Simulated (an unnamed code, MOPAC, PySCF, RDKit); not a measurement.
Noncovalent pair: H2S (SMILES S) (first 3 atoms) with H2S (SMILES S); geometry from B3LYP-D3(BJ)/def2-TZVP, rigid monomers moved along the line of their centres of mass till S1···H5 is 3.12 Å.
(charge 0, multiplicity 1):
```xyz
6

S     -0.53155    -0.17018    -0.04666
H      0.13574     0.98160    -0.22418
H      0.51172    -0.91038    -0.45543
S      1.24177    -0.47570     4.03103
H      0.58796    -0.38398     2.85640
H      0.16123    -0.95352     4.66818
```

Counterpoise-corrected where a basis set is named; no monomer relaxation. RDKit's UFF carries no charges.

The state that PM7 reach isn't checked; PM7 holds dispersion and hydrogen-bond terms.

Codes used: unnamed code (Gaussian orbitals); MOPAC for PM7 (differences of heats of formation); PySCF for the dispersion terms; RDKit for the force fields. Each number belongs to the level named beside it.

Question: One of these levels gives -18.4 meV for the interaction energy. Which one is it?
A) B3LYP-D3(BJ)/def2-TZVPPD
B) PM7
C) UFF

Answer: C, UFF. The others give -47.7 (PM7), -71.8 (B3LYP-D3(BJ)/def2-TZVPPD)

The unnamed code is a first-principles code.
